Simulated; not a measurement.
**Nudged elastic band run: CH₂ClSi**

input.yaml

```yaml
crystal:
  periodic: [false, false, false]
  atoms:
    - { symbol: Si, position_ang: [-0.248914, 0.516391, -0.366692] }
    - { symbol: C, position_ang: [0.635106, -0.499369, 0.680888] }
    - { symbol: Cl, position_ang: [0.854023, -2.005179, 1.344724] }
    - { symbol: H, position_ang: [-1.412304, 0.05462, -1.176885] }
    - { symbol: H, position_ang: [0.172089, 1.933538, -0.482035] }
magnetization:
  spin_polarized: true
  initial_magnetization: 1
basis:
  gaussian: { orbitals: cc-pVDZ }
hamiltonian:
  xc: pbe0
  dispersion: d4
neb:
  order_check: false
  images: 7
  f_tol: 0.05
  max_iterations: 60
  spring: 0.1
  final_atoms:
    - { symbol: Si, position_ang: [-0.31592049, 0.44861855, -0.4027153] }
    - { symbol: C, position_ang: [0.19844956, -0.92940204, 0.46146536] }
    - { symbol: Cl, position_ang: [1.25560074, -1.60835946, 1.54672568] }
    - { symbol: H, position_ang: [-1.4790394, 0.3064721, -1.31139013] }
    - { symbol: H, position_ang: [0.34090959, 1.78267184, -0.29408561] }
  initial_path:
    images:
      - { positions_ang: [[-0.248914, 0.516391, -0.366692], [0.635106, -0.499369, 0.680888], [0.854023, -2.005179, 1.344724], [-1.412304, 0.05462, -1.176885], [0.172089, 1.933538, -0.482035]] }
      - { positions_ang: [[-0.29595748, 0.4791371, -0.3523741], [0.51629361, -0.49960302, 0.79402075], [0.96866682, -1.94414075, 1.2789495], [-1.42543638, 0.13562742, -1.22324676], [0.23643343, 1.82898025, -0.4973494]] }
      - { positions_ang: [[-0.34300097, 0.44188319, -0.33805619], [0.39748122, -0.49983704, 0.9071535], [1.08331065, -1.88310249, 1.21317499], [-1.43856877, 0.21663484, -1.26960851], [0.30077787, 1.72442249, -0.5126638]] }
      - { positions_ang: [[-0.39004445, 0.40462929, -0.32373829], [0.27866884, -0.50007105, 1.02028626], [1.19795447, -1.82206424, 1.14740049], [-1.45170115, 0.29764227, -1.31597027], [0.3651223, 1.61986474, -0.52797819]] }
      - { positions_ang: [[-0.43708794, 0.36737538, -0.30942039], [0.15985645, -0.50030507, 1.13341901], [1.3125983, -1.76102599, 1.08162599], [-1.46483354, 0.37864969, -1.36233202], [0.42946673, 1.51530699, -0.54329259]] }
      - { positions_ang: [[-0.40679608, 0.38768617, -0.33274411], [0.16950473, -0.60757931, 0.9654306], [1.29834891, -1.72285936, 1.19790091], [-1.468385, 0.36060529, -1.34959655], [0.40732745, 1.5821482, -0.48099085]] }
      - { positions_ang: [[-0.37650421, 0.40799697, -0.35606784], [0.179153, -0.71485355, 0.79744219], [1.28409952, -1.68469272, 1.31417583], [-1.47193647, 0.34256089, -1.33686108], [0.38518816, 1.64898942, -0.4186891]] }
      - { positions_ang: [[-0.34621235, 0.42830776, -0.37939157], [0.18880128, -0.8221278, 0.62945377], [1.26985013, -1.64652609, 1.43045076], [-1.47548794, 0.3245165, -1.3241256], [0.36304888, 1.71583063, -0.35638736]] }
      - { positions_ang: [[-0.31592049, 0.44861855, -0.4027153], [0.19844956, -0.92940204, 0.46146536], [1.25560074, -1.60835946, 1.54672568], [-1.4790394, 0.3064721, -1.31139013], [0.34090959, 1.78267184, -0.29408561]] }
```

Command:

```bash
$ dft run input.yaml --threads 1 --pin off --max-ram 2048MiB --backend cpu --events-out ev --progress --plain --runs-dir out
```

Output, in part (warnings, iteration lines, the closing report on the highest movable image, with atoms numbered from 0):

```
NEB end point (image 0): max|allowed force component| = 4.696e-3 eV/Å (the criterion of neb.relax_end_points is 1.000e-2)
NEB end point (image 8): max|allowed force component| = 2.010e-3 eV/Å (the criterion of neb.relax_end_points is 1.000e-2)
NEB iter   1: max|band force component| = 2.958e0 eV/Å  barrier→ = 1.0191 eV  barrier← = 1.0192 eV  Δτ_max = 0.2000 Å  (661 SCF iters)
NEB iter   2: max|band force component| = 1.489e0 eV/Å  barrier→ = 0.4424 eV  barrier← = 0.4424 eV  Δτ_max = 0.2000 Å  (281 SCF iters)
NEB iter   3: max|band force component| = 4.422e-1 eV/Å  barrier→ = 0.1667 eV  barrier← = 0.1667 eV  CI = image 4  Δτ_max = 0.1951 Å  (291 SCF iters)
NEB iter   4: max|band force component| = 4.734e-1 eV/Å  barrier→ = 0.0820 eV  barrier← = 0.0820 eV  CI = image 2  Δτ_max = 0.1947 Å  (289 SCF iters)
NEB iter   5: max|band force component| = 6.251e-1 eV/Å  barrier→ = 0.0689 eV  barrier← = 0.0689 eV  CI = image 2  Δτ_max = 0.0955 Å  (284 SCF iters)
NEB iter   6: max|band force component| = 3.859e-1 eV/Å  barrier→ = 0.0557 eV  barrier← = 0.0557 eV  CI = image 2  Δτ_max = 0.0709 Å  (281 SCF iters)
NEB iter   7: max|band force component| = 1.356e-1 eV/Å  barrier→ = 0.0470 eV  barrier← = 0.0470 eV  CI = image 2  Δτ_max = 0.0564 Å  (276 SCF iters)
NEB iter   8: max|band force component| = 1.144e-1 eV/Å  barrier→ = 0.0444 eV  barrier← = 0.0444 eV  CI = image 2  Δτ_max = 0.0943 Å  (272 SCF iters)
NEB iter   9: max|band force component| = 1.246e-1 eV/Å  barrier→ = 0.0433 eV  barrier← = 0.0433 eV  CI = image 2  Δτ_max = 0.0482 Å  (274 SCF iters)
NEB iter  10: max|band force component| = 7.170e-2 eV/Å  barrier→ = 0.0431 eV  barrier← = 0.0431 eV  CI = image 2  Δτ_max = 0.0441 Å  (272 SCF iters)
NEB iter  11: max|band force component| = 3.618e-2 eV/Å  barrier→ = 0.0431 eV  barrier← = 0.0431 eV  CI = image 2  Δτ_max = 0.0000 Å  (627 SCF iters)
Total energy: -21457.42601589 eV, -788.5458617183 hartree
Atom 0 at    -0.294057     0.496175    -0.386419 Å, force     0.016871    -0.013277    -0.006289 eV/Å
Atom 1 at     0.407652    -0.700947     0.571924 Å, force     0.016089    -0.002317    -0.030806 eV/Å
Atom 2 at     1.101410    -1.879105     1.486596 Å, force    -0.016555     0.009124     0.015001 eV/Å
Atom 3 at    -1.514070     0.225969    -1.194602 Å, force    -0.005508     0.004541     0.012445 eV/Å
Atom 4 at     0.299065     1.857909    -0.477499 Å, force    -0.010897     0.001928     0.009649 eV/Å
Dipole moment:    -0.077117     0.131463    -0.107926 e Å
```

The run converged. Another band between the same ends (7 images) ends at a top of the same energy, where a vibrational analysis finds 1 clearly imaginary mode.

Final band (atoms are numbered from 1 in the order of the input):

```tsv
image	path coordinate (Å)	energy (eV)	angle Si1–C2–Cl3 (°)
0	0.00	0.000	149
1	0.25	0.019	162
2	0.51	0.043	179
3	0.62	0.037	172
4	0.72	0.026	165
5	0.81	0.014	160
6	0.89	0.006	155
7	0.96	0.002	152
8	1.03	0.000	149
```

The run took 4.4 min on 1 thread of Arm Neoverse V1, on a shared host, peak memory 0.23 GiB.
